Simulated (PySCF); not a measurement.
# C2H2N2: the cost of one run

The runs use PySCF 2.14.0; levels as typed in each script, gas phase, geometry from GFN2-xTB.

## 1. The system as given

SMILES `C1=NN=C1`, 6 atoms, charge 0, spin multiplicity 1.

Bond lengths: C1–N2 1.277 Å, C1–C4 1.503 Å, C1–H5 1.076 Å, N2–N3 1.555 Å, N3–C4 1.277 Å, C4–H6 1.076 Å. Angles: N2–C1–C4 91.2°, N2–C1–H5 129.5°, C4–C1–H5 139.3°, C1–N2–N3 88.8°, N2–N3–C4 88.8°, C1–C4–N3 91.2°, C1–C4–H6 139.3°, N3–C4–H6 129.5°.

Coordinates:

```xyz
6
C2H2N2
C     0.75141    0.58826    0.00000
N     0.77774   -0.68840    0.00000
N    -0.77774   -0.68840    0.00000
C    -0.75141    0.58826    0.00000
H     1.56746    1.28925    0.00000
H    -1.56746    1.28925    0.00000
```

## 2. Excited states (wB97X/def2-svpd)

Contents of input.py:

```python
import numpy as np
from pyscf import gto, scf, dft, tdscf
from pyscf.scf import atom_ks, atom_hf
from scipy.linalg import block_diag

def solve(mol, dm0=None, hcore=None):
    mf = (dft.UKS if mol.spin else dft.RKS)(mol, xc='wb97x')
    mf.grids.level = 3
    mf = mf.density_fit(auxbasis='def2-universal-jkfit')
    mf.conv_tol, mf.max_cycle = 1e-8, 80
    if hcore is not None:
        mf.get_hcore = lambda *args: hcore
    mf.kernel(dm0)
    if not mf.converged:
        mf = mf.newton().run(mf.mo_coeff, mf.mo_occ, max_cycle=30)
    assert mf.converged, 'SCF not converged'
    return mf

mol = gto.M(atom='''
C      0.75141     0.58826     0.00000
N      0.77774    -0.68840     0.00000
N     -0.77774    -0.68840     0.00000
C     -0.75141     0.58826     0.00000
H      1.56746     1.28925     0.00000
H     -1.56746     1.28925     0.00000
''', basis='def2-svpd', charge=0, spin=0, verbose=4)
mf = solve(mol)
td = mf.TDDFT()
td.nstates, td.singlet, td.conv_tol = 4, True, 1e-5
td.kernel()
td.analyze()
x, y = np.array([p[0] for p in td.xy]), np.array([p[1] + 0 * p[0] for p in td.xy])
f, mu = td.oscillator_strength(), td.transition_dipole()
nto = [td.get_nto(state=i + 1, verbose=4) for i in range(len(td.e))]
# spherically averaged free atoms, for the promolecule
atm = atom_ks.get_atm_nrks(mol, xc='wb97x')
pro = block_diag(*[(atm[a[0]][2] * atm[a[0]][3]) @ atm[a[0]][2].T for a in mol._atom])
np.savez('result.npz', e=td.e, f=f, ok=td.converged, w=[n[0] for n in nto], nto=[n[1] for n in nto], x=x, y=y, c=mf.mo_coeff, occ=mf.mo_occ, eps=mf.mo_energy, pro=pro, mu=mu)
```

Started as:

```sh
OMP_NUM_THREADS=1 python input.py
```

**Question.** How long does this run take on 1 thread of AMD EPYC 9R45 (Zen 5), shared host, and how much memory does it need?

About 1.7 min, with a peak of 0.57 GiB.
